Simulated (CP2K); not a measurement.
# r2SCAN/cc-pVTZ run of N2H4 (hydrazine)

What is the energy change on altering one bond length of N2H4 (hydrazine) at r2SCAN/cc-pVTZ? 

Program for the calculation: CP2K 2026.2.

1 further run of the same task is left out (set aside as unsound or not needed).

## Step 1: The structure to begin with

The species is N2H4 (6 atoms), meant as a singlet with charge 0. As SMILES, `NN`. The coordinates come from a PBE0-D4/def2-TZVP relaxation. This is one conformer, not always the lowest.

Bond lengths: N1–N2 1.415 Å, N1–H3 1.014 Å, N1–H4 1.011 Å, N2–H5 1.014 Å, N2–H6 1.011 Å. Angles: N1–N2–H5 112.7°, N1–N2–H6 108.2°, N2–N1–H3 112.7°, N2–N1–H4 108.2°, H5–N2–H6 108.3°, H3–N1–H4 108.3°.

## Step 2: The energy at r2SCAN/cc-pVTZ

calc.inp

```
&GLOBAL
   PROJECT_NAME calc
   RUN_TYPE ENERGY
   PRINT_LEVEL MEDIUM
&END GLOBAL
&FORCE_EVAL
   METHOD Quickstep
   &DFT
      BASIS_SET_FILE_NAME ./cc_pvtz.basis
      POTENTIAL_FILE_NAME POTENTIAL
      CHARGE 0
      MULTIPLICITY 1
      ! Quickstep
      &QS
         METHOD GAPW
         EPS_DEFAULT 1.0E-10
      &END QS
      &MGRID
         CUTOFF 280
         REL_CUTOFF 50
         NGRIDS 4
      &END MGRID
      &POISSON
         PERIODIC NONE
         POISSON_SOLVER MULTIPOLE
      &END POISSON
      &SCF
         SCF_GUESS ATOMIC
         EPS_SCF 1.0E-07
         MAX_SCF 80
         ADDED_MOS 3
         &DIAGONALIZATION
            ALGORITHM STANDARD
         &END DIAGONALIZATION
         &MIXING
            METHOD PULAY_MIXING
            ALPHA 0.2
            NBUFFER 8
         &END MIXING
      &END SCF
      ! functional
      &XC
         &XC_FUNCTIONAL
            &MGGA_X_R2SCAN
            &END MGGA_X_R2SCAN
            &MGGA_C_R2SCAN
            &END MGGA_C_R2SCAN
         &END XC_FUNCTIONAL
      &END XC
      &PRINT
         &MOMENTS
            PERIODIC F
            REFERENCE COM
            MAX_MOMENT 1
         &END MOMENTS
         &MO ON
            ENERGIES T
            OCCUPATION_NUMBERS T
            NDIGITS 6
            &EACH
               QS_SCF 0
            &END EACH
            ADD_LAST NUMERIC
         &END MO
         &LOWDIN ON
         &END LOWDIN
         &HIRSHFELD OFF
         &END HIRSHFELD
      &END PRINT
   &END DFT
   ! structure
   &SUBSYS
      &CELL
         ABC [angstrom] 8.5 9.5 8.6
         PERIODIC NONE
      &END CELL
      &COORD
         N      4.429350     4.172050     4.387200
         N      5.011750     5.457550     4.281200
         H      3.488250     4.136150     4.010800
         H      5.003150     3.521550     3.868600
         H      4.668350     5.978450     3.481600
         H      4.785950     5.976650     5.118400
      &END COORD
      &KIND N
         BASIS_SET cc-pVTZ
         POTENTIAL ALL
         LEBEDEV_GRID 194
         RADIAL_GRID 100
      &END KIND
      &KIND H
         BASIS_SET cc-pVTZ
         POTENTIAL ALL
         LEBEDEV_GRID 194
         RADIAL_GRID 100
      &END KIND
   &END SUBSYS
&END FORCE_EVAL
```

Run with:

```sh
$ OMP_NUM_THREADS=1 cp2k.psmp -i calc.inp > calc.out 2>&1
```

Log (excerpt; [...] marks lines left out):

```text
CP2K| version string:                                       CP2K version 2026.2
[...]
 GLOBAL| Method name                                                        CP2K
[...]
 GLOBAL| Run type                                                         ENERGY
[...]
 DFT| Spin restricted Kohn-Sham (RKS) calculation                            RKS
 DFT| Multiplicity                                                             1
[...]
 DFT| Charge                                                                   0
[...]
 FUNCTIONAL| MGGA_X_R2SCAN:
[...]
 FUNCTIONAL| MGGA_C_R2SCAN:
[...]
 QS| Method:                                                                GAPW
[...]
 QS| Density cutoff [a.u.]:                                                140.0
[...]
 QS| Relative density cutoff [a.u.]:                                        25.0
[...]
                             - Atoms:                                          6
[...]
                             - Spherical basis functions:                    116
[...]
 Number of electrons:                                                         18
[...]
     1 NoMix/Diag. 0.20E+00    1.2     1.11982138      -112.0851192916 -1.12E+02
[...]
    23 Pulay/Diag. 0.20E+00    1.4     0.00000003      -111.8451185456  1.28E-07
  *** SCF run converged in    23 steps ***
[...]
  Overlap energy of the core charge distribution:               0.00000077628358
  Self energy of the core charge distribution:               -101.24104932184676
  Core Hamiltonian energy:                                    -12.50387597050001
  Hartree energy:                                              34.10960170866668
  Exchange-correlation energy:                                 -6.46982486331253
[...]
                     Mulliken Population Analysis
 #  Atom  Element  Kind  Atomic population                           Net charge
       1     N        1          7.297704                             -0.297704
       2     N        1          7.297614                             -0.297614
       3     H        2          0.860589                              0.139411
       4     H        2          0.841473                              0.158527
       5     H        2          0.861311                              0.138689
       6     H        2          0.841308                              0.158692
 # Total charge                             18.000000                  0.000000
[...]
  Dipole moment [Debye]
    X= -0.1332144E+01 Y=  0.5010710E+00 Z= -0.1217246E+01  Total=      1.8727962
 ENERGY| Total FORCE_EVAL ( QS ) energy [hartree]           -111.845118545599661
[...]
```

It took 32 s on 1 thread of Intel Xeon Platinum 8488C (Sapphire Rapids), shared host; peak memory 0.73 GiB.

## Step 3: The distorted shape, same level

calc.inp

```
&GLOBAL
    PROJECT calc
    RUN_TYPE ENERGY
    PRINT_LEVEL MEDIUM
&END GLOBAL

&FORCE_EVAL
    METHOD QS
    &DFT
        BASIS_SET_FILE_NAME ./cc_pvtz.basis
        POTENTIAL_FILE_NAME POTENTIAL
        ! Quickstep
        &QS
            METHOD GAPW
            EPS_DEFAULT 1.0E-10
        &END QS
        &MGRID
            CUTOFF 280
            REL_CUTOFF 50
            NGRIDS 4
        &END MGRID
        &POISSON
            PERIODIC NONE
            POISSON_SOLVER MULTIPOLE
        &END POISSON
        &SCF
            SCF_GUESS ATOMIC
            EPS_SCF 1.0E-07
            MAX_SCF 100
            ADDED_MOS 5
            &DIAGONALIZATION
                ALGORITHM STANDARD
            &END DIAGONALIZATION
            &MIXING
                METHOD PULAY_MIXING
                ALPHA 0.4
                NBUFFER 8
            &END MIXING
        &END SCF
        ! exchange and correlation
        &XC
            &XC_FUNCTIONAL
                &MGGA_X_R2SCAN
                &END MGGA_X_R2SCAN
                &MGGA_C_R2SCAN
                &END MGGA_C_R2SCAN
            &END XC_FUNCTIONAL
        &END XC
        ! extra output
        &PRINT
            &MOMENTS
                PERIODIC F
                REFERENCE COM
                MAX_MOMENT 1
            &END MOMENTS
            &MO ON
                ENERGIES T
                OCCUPATION_NUMBERS T
                NDIGITS 6
                &EACH
                    QS_SCF 0
                &END EACH
                ADD_LAST NUMERIC
            &END MO
            &LOWDIN ON
            &END LOWDIN
            &HIRSHFELD OFF
            &END HIRSHFELD
            &MO_MOLDEN ON
                NDIGITS 8
            &END MO_MOLDEN
        &END PRINT
    &END DFT
    ! structure
    &SUBSYS
        &CELL
            ABC 8.7 9.7 8.6
            PERIODIC NONE
        &END CELL
        &COORD
            N      4.447580     4.369625     4.387200
            N      5.029980     5.655125     4.281200
            H      3.506480     4.333725     4.010800
            H      5.193520     3.523975     3.713020
            H      4.686580     6.176025     3.481600
            H      4.804180     6.174225     5.118400
        &END COORD
        &KIND N
            BASIS_SET cc-pVTZ
            POTENTIAL ALL
            LEBEDEV_GRID 194
            RADIAL_GRID 100
        &END KIND
        &KIND H
            BASIS_SET cc-pVTZ
            POTENTIAL ALL
            LEBEDEV_GRID 194
            RADIAL_GRID 100
        &END KIND
    &END SUBSYS
&END FORCE_EVAL
```

Run with:

```sh
$ OMP_NUM_THREADS=1 cp2k.psmp -i calc.inp > calc.out 2>&1
```

Log (excerpt; [...] marks lines left out):

```text
CP2K| version string:                                       CP2K version 2026.2
[...]
 GLOBAL| Method name                                                        CP2K
[...]
 GLOBAL| Run type                                                         ENERGY
[...]
 DFT| Spin restricted Kohn-Sham (RKS) calculation                            RKS
 DFT| Multiplicity                                                             1
[...]
 DFT| Charge                                                                   0
[...]
 FUNCTIONAL| MGGA_X_R2SCAN:
[...]
 FUNCTIONAL| MGGA_C_R2SCAN:
[...]
 QS| Method:                                                                GAPW
[...]
 QS| Density cutoff [a.u.]:                                                140.0
[...]
 QS| Relative density cutoff [a.u.]:                                        25.0
[...]
                             - Atoms:                                          6
[...]
                             - Spherical basis functions:                    116
[...]
 Number of electrons:                                                         18
[...]
     1 NoMix/Diag. 0.40E+00    1.2     1.09307085      -111.9756308013 -1.12E+02
[...]
    23 Pulay/Diag. 0.40E+00    1.4     0.00000006      -111.8052108720  2.15E-07
  *** SCF run converged in    23 steps ***
[...]
  Overlap energy of the core charge distribution:               0.00000057163778
  Self energy of the core charge distribution:               -101.24104932184676
  Core Hamiltonian energy:                                    -12.78774371593511
  Hartree energy:                                              34.39297046742566
  Exchange-correlation energy:                                 -6.38194328684945
[...]
  Dipole moment [Debye]
    X= -0.1341164E+01 Y=  0.7055339E+00 Z= -0.1152369E+01  Total=      1.9038000
 ENERGY| Total FORCE_EVAL ( QS ) energy [hartree]           -111.805210871993538
[...]
```

It took 32 s on 1 thread of Intel Xeon Platinum 8488C (Sapphire Rapids), shared host; peak memory 0.75 GiB.

## Step 4: What came out

Level: r2SCAN/cc-pVTZ.

```
                                                         quantity          value
                                        first shape: total energy  -111.84512 Eh
                                       first shape: dipole moment         1.87 D
                                         first shape: HOMO energy       -5.75 eV
                                         first shape: LUMO energy        1.29 eV
                                       first shape: HOMO–LUMO gap        7.04 eV
                                    distorted shape: total energy  -111.80521 Eh
                                   distorted shape: dipole moment         1.90 D
                                     distorted shape: HOMO energy       -5.73 eV
                                     distorted shape: LUMO energy        0.01 eV
                                   distorted shape: HOMO–LUMO gap        5.74 eV
energy change with the N1–H4 bond stretched from 1.011 to 1.314 Å       1.086 eV
```

In words: With the N1–H4 bond stretched from 1.011 to 1.314 Å the energy rises by 1.09 eV (25 kcal/mol). The first shape isn't relaxed at this level, so the change isn't measured from a minimum.
